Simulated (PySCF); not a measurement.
Structure elucidation problem

Molecular formula: C5H6. Simulated spectra:

1H NMR (300 MHz, computed): δ 6.75 (m, 2H), 6.66 (m, 2H), 3.03 (quint, J = 1.9 Hz, 2H).

13C{1H} NMR (computed): δ 141.3, 140.8, 44.4.

PySCF calculation with couplings computed with B3LYP/pcJ-1 (without the spin–dipole term), shieldings: GIAO PBE0/pcSseg-1 and PBE0-D3(BJ)/def2-SVP geometry; rapidly exchanging positions averaged, single conformer, non-relativistic Hamiltonian, in vacuum.

Referencing at the same level of theory: TMS for 1H and 13C.

Q: Choose the structure that fits.
A. C=C=C=CC
B. C=CC1C=C1
C. C#CCC=C
D. C1=CCC=C1
E. CC=C1C=C1

A: D. 

The formula gives 3 degrees of unsaturation (1 ring in the answer). 3 carbon signals for 5 carbons: some carbons are equivalent by symmetry or fast rotation. Carbon types of the structure: 4 × CH, 1 × CH2, which accounts for all hydrogens. δC 141.3, 140.8: alkene CH; as expected for a trigonal carbon in a double bond. δC 44.4: allylic sp3 CH2; saturated and bonded to C and H only. δH 6.75, 6.66: hydrogen on an alkene CH; attached to an sp2 carbon and in the plane of the double bond. δH 3.03: hydrogen on an allylic sp3 CH2; allylic position.

The others: C=CC1C=C1 would give 4 carbon signals, not 3; C=C=C=CC would give 5 carbon signals, not 3; CC=C1C=C1 would give 5 carbon signals, not 3; C#CCC=C would give 5 carbon signals, not 3.

Splittings below 1 Hz are ignored in the labels, and close J values are merged. Couplings among chemically equivalent protons are left out too, so labels in AA′BB′ or AA′XX′ sets are apparent multiplicities. Unscaled 3J(H,H) at this level run about 10 % above measured values. Shifts are as computed. Against solution values, carbons near 30 ppm lie about +2 ppm off and those near 130 ppm about +5 ppm. Of 1211 compounds with measured shifts, 218 miss one by over three times the rms of a fit or turn the order of signals round; such compounds aren't used in these exercises.

Wall-clock times with 11 atoms in the input: PBE0/pcSseg-1 NMR shielding (5 runs), 6.3 to 11 s each; B3LYP/pcJ-1 indirect spin-spin coupling, 17 s. They ran on one thread (processor not recorded). Each time covers all that its run computed.
